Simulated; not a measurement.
**Smallest direct gap on the k points sampled of wurtzite ZnS (high-temperature phase) at several levels of theory**

No measured gap is used here.

```
level (code)            value (eV)  cell (Å³/atom)
----------------------  ----------  --------------
LDA            (withheld)           19.60
PBE            (withheld)           19.60
PBEsol               2.08           19.60
revPBE               2.09           20.74
PBE-D3(BJ)           2.24           19.44
PBE-D4               2.24           19.46
PBEsol-D3(BJ)        2.28           18.69
r²SCAN         (withheld)           19.60
r²SCAN-D4            2.83           19.36
```

Question: What belongs in the gaps?

Answer: 
- LDA, value (eV): 1.96
- PBE, value (eV): 2.22
- r²SCAN, value (eV): 2.78

Computed values are for a static lattice.  Values are at the level's own equilibrium cell; LDA at the measured cell; PBE at the measured cell; PBEsol at the measured cell; r²SCAN at the measured cell. Cutoffs differ between the levels. The program's density-functional and Hartree–Fock values are scalar-relativistic unless marked +SOC, with PAW data made under PBE.
